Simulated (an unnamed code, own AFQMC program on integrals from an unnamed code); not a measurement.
**The Y2–C1 bond of YCH3Cl2, singlet, worked out**

```json
{"atom": "C", "x (Å)": "-0.1232", "y (Å)": "1.1084", "z (Å)": "-0.0387"}
{"atom": "Y", "x (Å)": "0.1376", "y (Å)": "-1.1848", "z (Å)": "0.1011"}
{"atom": "Cl", "x (Å)": "2.3575", "y (Å)": "-2.0038", "z (Å)": "0.7647"}
{"atom": "Cl", "x (Å)": "-1.8201", "y (Å)": "-2.4981", "z (Å)": "-0.5889"}
{"atom": "H", "x (Å)": "-1.0615", "y (Å)": "1.4515", "z (Å)": "0.4391"}
{"atom": "H", "x (Å)": "0.7021", "y (Å)": "1.6865", "z (Å)": "0.4167"}
{"atom": "H", "x (Å)": "-0.1925", "y (Å)": "1.4402", "z (Å)": "-1.0940"}
```

The molecule and both fragments are relaxed with PBE0/def2-SVP; the fragments keep their bonds.

Basis def2-TZVP with its core potentials. Noble-gas cores (and the filled d shells of Ga–Kr and In–Xe) are frozen. AFQMC by an in-house program on the Cholesky factors that the unnamed code writes for its CCSD(T) run. The CISD trial takes its coefficients from CCSD amplitudes. Released means that phaseless walkers are propagated on without the constraint, phases kept. ± is one standard error of the sampling. No spin–orbit coupling. The metal's outer-core s and p shells are frozen, which shifts wave-function levels against functionals.

Total energies in eV. CBS is CCSD(T) at the limit of def2-TZVPP/QZVPP (extrapolated itself); the highest rung of each member is named.

Cautions: no spin-orbit coupling; outer-core shells of the metal frozen; YCH₃Cl₂ (singlet): the released value is read at 0.90 1/Eh with a noise of 17 meV, more than in the cases checked (meV from the phaseless value at times in 1/Eh: -20 ± 11 at 0.21, -5 ± 19 at 0.42, -8 ± 20 at 0.63, -11 ± 17 at 0.90), released reference can be 30 meV off for metals; YCl₂ (doublet): the ph-AFQMC/CISD walk drifts between its halves (2.3 errors), the released value is read at 1.50 1/Eh with a noise of 10 meV, more than in the cases checked (meV from the phaseless value at times in 1/Eh: -10 ± 7 at 0.24, -5 ± 9 at 0.51, -25 ± 8 at 0.99, -10 ± 10 at 1.50), released reference can be 30 meV off for metals.

```csv
member,count,CCSD(T)/def2-TZVP,highest rung in def2-TZVP,which,CCSD(T)/CBS
"YCl₂, doublet",+1,-26056.2479,-26056.2904 ± 0.0104,released AFQMC,-26059.4887
CH3 (doublet),+1,-1081.7482,-1081.7646,CCSDT(Q),-1082.4477
"YCH₃Cl₂, singlet",-1,-27140.9020,-27140.9650 ± 0.0169,released AFQMC,-27144.9724
```

**Question.** Work out the best estimate of the bond energy: the CCSD(T)/CBS difference plus the step from CCSD(T) to the highest rung.

**Answer.** Sums with the counts: CCSD(T)/CBS 3.0360 eV, highest rung 2.9100 eV, CCSD(T)/def2-TZVP 2.9059 eV. The step is 2.9100 − 2.9059 = 0.0041 eV, so the best estimate is 3.0360 + (0.0041) = 3.0401 eV, with sampling noise 0.020 eV. The step is under twice that noise, so its sign is open. The basis set is worth 0.130 eV of it. Zero-point, core-correlation and spin–orbit terms aren't in it. Past Ne the Hartree–Fock part of each CBS total tends to overshoot, since the cores don't follow the formula; that largely cancels in the difference.

Best estimates are given only where the step beyond CCSD(T) is under 0.3 eV and no member's determinant is very poor (T1 over 0.05, or 0.07 for open shells, ⟨S²⟩ too high by 0.3, two states mixed), so the hardest cases are missing from such tables.

CCSDT and higher add their correlation energy to the determinant of the CCSD(T) run, since their own runs factorise the integrals more tightly (a shift of under 2 meV). Each member of a difference takes its own highest rung, so a best estimate needn't equal the limit plus the step of one row. A walk keeps the symmetry of its determinant, which the program's search chose and which needn't be the lowest solution, so a lower state of the same spin and another symmetry isn't excluded. Released energies are given only where the last usable release times agree within the noise; a slower fall can still hide under it. The exponents were fitted on light atoms, and def2 sets of heavy atoms don't grow evenly, so the limit is rough here.

Time and hardware: on AMD EPYC 7R13 (Zen 3), for example, PBE0/def2-TZVP in the unnamed code (2 runs), 6 to 9 s each on one thread; PBE/def2-TZVP in the unnamed code (2 runs), 6.5 to 12 s each on one thread; CCSD(T)/def2-TZVP in the unnamed code (2 runs), 4.9 to 15 s each on one NVIDIA H100 GPU, with one thread. Each time covers all that its run computed. The hosts and some GPUs were shared, and the unnamed code was a development build.
